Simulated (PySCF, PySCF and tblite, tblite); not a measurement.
# C6H12: conformers and averaged spectra, part 2 of 2

PySCF and tblite. Atoms count from 0. The steps go on from the part before.

### Step 8. Shieldings, conformer 1: OPBE/pcSseg-1 in benzene

Job settings and geometry (Å):

```
{"job": {"xc": "OPBE", "basis": "pcSseg-1", "solvent": "benzene", "kind": "nmr", "pop": false}, "charge": 0, "multiplicity": 1}
C      2.109343    -0.303729     0.320620
C      0.744389    -0.068846    -0.308365
C     -0.274014    -1.166444     0.000351
C     -1.608408    -0.532107    -0.388053
C     -1.456676     0.962100    -0.049498
C      0.041586     1.189374     0.212062
H      2.779286     0.524425     0.099472
H      2.554495    -1.218462    -0.064938
H      2.020286    -0.394539     1.401462
H      0.859567     0.008277    -1.394743
H     -0.077418    -2.089045    -0.544434
H     -0.256323    -1.387152     1.069332
H     -1.774288    -0.658178    -1.458960
H     -2.447939    -0.988031     0.135194
H     -2.044751     1.226228     0.829088
H     -1.808182     1.579452    -0.875943
H      0.226677     1.283302     1.283495
H      0.410449     2.093472    -0.270735
```

The log of the run:

```text
coarse grid: 13960 points
cycle   1  E = -235.6337173571  dE =  3.203e-01  |g| = 5.584e-01  |ddm| = 3.615e+00
cycle   2  E = -235.5128904470  dE =  1.208e-01  |g| = 8.826e-01  |ddm| = 1.558e+00
cycle   3  E = -235.7258808674  dE = -2.130e-01  |g| = 7.219e-02  |ddm| = 9.831e-01
cycle   4  E = -235.7269225878  dE = -1.042e-03  |g| = 2.569e-02  |ddm| = 8.700e-02
cycle   5  E = -235.7270702265  dE = -1.476e-04  |g| = 6.516e-03  |ddm| = 2.496e-02
cycle   6  E = -235.7270803222  dE = -1.010e-05  |g| = 7.281e-04  |ddm| = 6.344e-03
cycle   7  E = -235.7270804437  dE = -1.215e-07  |g| = 2.872e-04  |ddm| = 1.345e-03
final grid: 131712 points
cycle   8  E = -235.7414290907  dE = -1.683e-04  |g| = 1.174e-02  |ddm| = 6.412e-02
cycle   9  E = -235.7413740724  dE =  5.502e-05  |g| = 1.878e-02  |ddm| = 3.100e-02
cycle  10  E = -235.7414673193  dE = -9.325e-05  |g| = 1.014e-03  |ddm| = 1.835e-02
cycle  11  E = -235.7414675296  dE = -2.103e-07  |g| = 3.954e-04  |ddm| = 1.209e-03
cycle  12  E = -235.7414675659  dE = -3.630e-08  |g| = 8.344e-05  |ddm| = 3.570e-04
cycle  13  E = -235.7414675675  dE = -1.660e-09  |g| = 1.071e-05  |ddm| = 9.662e-05
cycle  14  E = -235.7414675676  dE = -2.501e-11  |g| = 4.782e-06  |ddm| = 1.899e-05
converged SCF energy = -235.7414675676

GIAO shielding tensors (ppm)
atom      isotropic    diamagn.    paramagn.     s11        s22        s33       span
  0 C      166.562     245.577     -79.016    149.166    161.987    188.532     39.366
  1 C      147.616     247.930    -100.314    125.318    154.702    162.828     37.509
  2 C      148.612     248.197     -99.585    123.537    151.321    170.976     47.439
  3 C      158.361     247.815     -89.454    130.000    169.875    175.208     45.209
  4 C      160.724     247.430     -86.706    129.645    174.495    178.032     48.387
  5 C      150.919     247.987     -97.068    122.179    154.546    176.033     53.854
  6 H       30.343      29.039       1.304     25.706     27.941     37.382     11.676
  7 H       30.331      29.083       1.248     25.701     27.908     37.384     11.682
  8 H       31.082      29.962       1.120     27.463     29.207     36.576      9.113
  9 H       29.867      32.815      -2.948     26.396     28.160     35.044      8.648
 10 H       29.907      31.302      -1.395     25.481     28.054     36.187     10.707
 11 H       30.637      31.905      -1.269     26.320     29.804     35.786      9.466
 12 H       29.946      30.528      -0.582     24.958     28.024     36.854     11.895
 13 H       29.826      29.807       0.019     25.085     27.496     36.896     11.811
 14 H       29.855      29.951      -0.096     24.795     27.943     36.826     12.031
 15 H       29.831      29.965      -0.134     24.658     27.952     36.882     12.224
 16 H       30.533      31.798      -1.265     25.603     30.155     35.842     10.238
 17 H       29.791      31.191      -1.400     25.240     28.192     35.941     10.701
```

Run time: 12 s. Hardware: 1 thread of Intel Xeon 6975P-C, shared host; peak memory 0.73 GiB.

In short: HOMO -7.25 eV, LUMO 0.90 eV; dipole 0.08 D.

### Step 9. Shieldings, conformer 2: OPBE/pcSseg-1 in benzene

Job settings and geometry (Å):

```
{"job": {"xc": "OPBE", "basis": "pcSseg-1", "solvent": "benzene", "kind": "nmr", "pop": false}, "charge": 0, "multiplicity": 1}
C      1.746543    -0.190653    -0.580879
C      0.804266     0.372493     0.478282
C     -0.249291     1.301499    -0.129901
C     -1.335810     0.365513    -0.673800
C     -1.211512    -0.941007     0.132517
C     -0.056151    -0.720583     1.116980
H      1.190518    -0.718384    -1.350605
H      2.453436    -0.884160    -0.129724
H      2.310238     0.611882    -1.052376
H      1.400460     0.894658     1.232417
H     -0.663710     1.938854     0.652970
H      0.164826     1.944496    -0.905554
H     -2.325018     0.810057    -0.569316
H     -1.175017     0.175017    -1.735020
H     -0.990080    -1.778030    -0.529872
H     -2.135643    -1.177756     0.658804
H      0.506665    -1.634940     1.301081
H     -0.443480    -0.362635     2.072338
```

The log of the run:

```text
coarse grid: 13960 points
cycle   1  E = -235.6303121972  dE =  3.214e-01  |g| = 5.632e-01  |ddm| = 3.600e+00
cycle   2  E = -235.4941262136  dE =  1.362e-01  |g| = 9.216e-01  |ddm| = 1.580e+00
cycle   3  E = -235.7232417569  dE = -2.291e-01  |g| = 7.442e-02  |ddm| = 1.011e+00
cycle   4  E = -235.7243650365  dE = -1.123e-03  |g| = 2.257e-02  |ddm| = 8.989e-02
cycle   5  E = -235.7244699848  dE = -1.049e-04  |g| = 8.195e-03  |ddm| = 2.359e-02
cycle   6  E = -235.7244859422  dE = -1.596e-05  |g| = 9.840e-04  |ddm| = 7.699e-03
cycle   7  E = -235.7244861551  dE = -2.129e-07  |g| = 4.469e-04  |ddm| = 1.807e-03
final grid: 131712 points
cycle   8  E = -235.7391957056  dE = -1.777e-04  |g| = 1.230e-02  |ddm| = 6.078e-02
cycle   9  E = -235.7391309230  dE =  6.478e-05  |g| = 2.018e-02  |ddm| = 3.293e-02
cycle  10  E = -235.7392375770  dE = -1.067e-04  |g| = 1.055e-03  |ddm| = 1.952e-02
cycle  11  E = -235.7392378083  dE = -2.313e-07  |g| = 3.886e-04  |ddm| = 1.422e-03
cycle  12  E = -235.7392378400  dE = -3.173e-08  |g| = 1.348e-04  |ddm| = 3.785e-04
cycle  13  E = -235.7392378444  dE = -4.381e-09  |g| = 1.761e-05  |ddm| = 1.424e-04
cycle  14  E = -235.7392378444  dE = -7.481e-11  |g| = 6.341e-06  |ddm| = 3.176e-05
converged SCF energy = -235.7392378444

GIAO shielding tensors (ppm)
atom      isotropic    diamagn.    paramagn.     s11        s22        s33       span
  0 C      167.257     248.062     -80.805    142.565    170.310    188.897     46.333
  1 C      148.832     247.185     -98.353    129.027    156.280    161.188     32.161
  2 C      151.828     247.656     -95.827    125.953    155.535    173.997     48.044
  3 C      162.560     247.154     -84.594    131.345    173.484    182.852     51.506
  4 C      162.569     247.150     -84.582    131.354    173.515    182.837     51.483
  5 C      151.833     247.654     -95.821    125.944    155.542    174.014     48.070
  6 H       30.721      30.930      -0.209     26.114     30.527     35.521      9.408
  7 H       30.827      29.976       0.851     26.148     28.329     38.005     11.857
  8 H       30.829      29.977       0.852     26.149     28.330     38.008     11.859
  9 H       29.447      32.073      -2.626     25.216     26.978     36.147     10.931
 10 H       29.918      31.191      -1.273     24.840     27.811     37.102     12.262
 11 H       30.166      31.121      -0.955     26.040     27.982     36.476     10.436
 12 H       29.888      29.713       0.175     24.686     27.820     37.158     12.472
 13 H       29.800      30.368      -0.568     25.608     27.330     36.461     10.853
 14 H       29.799      30.365      -0.566     25.604     27.330     36.463     10.859
 15 H       29.887      29.712       0.175     24.683     27.821     37.157     12.475
 16 H       30.164      31.118      -0.954     26.036     27.982     36.473     10.436
 17 H       29.916      31.190      -1.274     24.836     27.812     37.101     12.265
```

Run time: 13 s. Hardware: 1 thread of Intel Xeon 6975P-C, shared host; peak memory 0.72 GiB.

Key values: HOMO -7.16 eV, LUMO 0.80 eV; dipole 0.06 D.

### Step 10. Averages: properties at OPBE/pcSseg-1 in benzene

Job settings and geometry (Å):

```
{"job": {"study": "conf", "smiles": "CC1CCCC1", "search": {"seed": 3060, "n_embed": 60, "ff_keep": 14, "window": 3.0, "nmax": 10, "temps": [200, 250, 298.15, 350, 400], "t_ref": 298.15, "order": 0.002}, "level": {"nmr": {"xc": "OPBE", "basis": "pcSseg-1", "solvent": "benzene"}, "change": "OPBE/pcSseg-1; solvent benzene", "top": 4}, "kind": "conf"}, "charge": 0, "multiplicity": 1}
C      2.109343    -0.303729     0.320620
C      0.744389    -0.068846    -0.308365
C     -0.274014    -1.166444     0.000351
C     -1.608408    -0.532107    -0.388053
C     -1.456676     0.962100    -0.049498
C      0.041586     1.189374     0.212062
H      2.779286     0.524425     0.099472
H      2.554495    -1.218462    -0.064938
H      2.020286    -0.394539     1.401462
H      0.859567     0.008277    -1.394743
H     -0.077418    -2.089045    -0.544434
H     -0.256323    -1.387152     1.069332
H     -1.774288    -0.658178    -1.458960
H     -2.447939    -0.988031     0.135194
H     -2.044751     1.226228     0.829088
H     -1.808182     1.579452    -0.875943
H      0.226677     1.283302     1.283495
H      0.410449     2.093472    -0.270735
```

The log of the run:

```text
conformer  sym    E(xTB)   E(DFT)   G(298.15 K)  weight  dipole/D
    1     C1      0.000    0.000    0.000   0.8976    0.077
    2     Cs      0.392    0.215    1.286   0.1024    0.060

mean shielding (ppm) by class
class atoms           200 K      250 K   298.15 K      350 K      400 K
  0 C  0            166.617    166.626    166.633    166.639    166.643
  1 C  1            147.713    147.729    147.741     147.75    147.758
  2 C  2,5           149.93    149.957    149.977    149.993    150.006
  3 C  3,4          159.783    159.823    159.852    159.876    159.894
  4 H  6,7,8         30.602     30.604     30.606     30.608     30.609
  5 H  9             29.833     29.828     29.824      29.82     29.818
  6 H  10,17         29.855     29.855     29.856     29.857     29.857
  7 H  11,16         30.552     30.546     30.542     30.539     30.536
  8 H  12,15         29.888     29.888     29.888     29.888     29.888
  9 H  13,14         29.837     29.836     29.836     29.836     29.836
```

Wall time 25 s (1 thread of Intel Xeon 6975P-C, shared host). This counts the runs that the step sums up.

Against the first level, at 298 K (shifts, ppm; largest changes first):

| atoms | wB97X-D/pcSseg-1 | OPBE/pcSseg-1 in benzene | change |
| --- | --- | --- | --- |
| C3, C4 | 27.0 | 28.0 | +1.0 |
| C1 | 39.4 | 40.2 | +0.7 |
| C0 | 21.9 | 21.3 | -0.6 |
| H9 | 1.60 | 1.83 | +0.23 |
| H11, H16 | 0.98 | 1.12 | +0.13 |
| H12, H15 | 1.67 | 1.77 | +0.10 |
| H13, H14 | 1.74 | 1.82 | +0.08 |
| C2, C5 | 38.0 | 37.9 | -0.1 |
| H10, H17 | 1.74 | 1.80 | +0.07 |
| H6, H7, H8 | 1.07 | 1.05 | -0.02 |

Weights: from B3LYP/def2-SVP energies 1: 96 %, 2: 4 %; from OPBE/pcSseg-1 in benzene energies 1: 90 %, 2: 10 % (with a dispersion term where the level has one and the same thermal terms, so they don't follow from the SCF energies alone). Times: 43 s and 25 s.

### Step 11. What came out

What follows sums up all 2 parts.

| quantity | value |
| --- | --- |
| conformers | 2; the first in weight is no. 1 (C1), 96 % at 298 K |
| root-mean-square dipole | 0.08 D |
| averaged 13C shifts (wB97X-D/pcSseg-1) | 39.4, 38.0, 27.0, 21.9 ppm |
| averaged 1H shifts (wB97X-D/pcSseg-1) | 1.74, 1.74, 1.67, 1.60, 1.07, 0.98 ppm |

What this shows: At 298 K conformer 1 holds 96 % of the ensemble (98 % at 200 K, 94 % at 400 K). Between wB97X-D/pcSseg-1 and OPBE/pcSseg-1 in benzene, C3 changes most, by 1.0 ppm; the energies behind both averages, dispersion terms included where typed, rank the same conformer first.
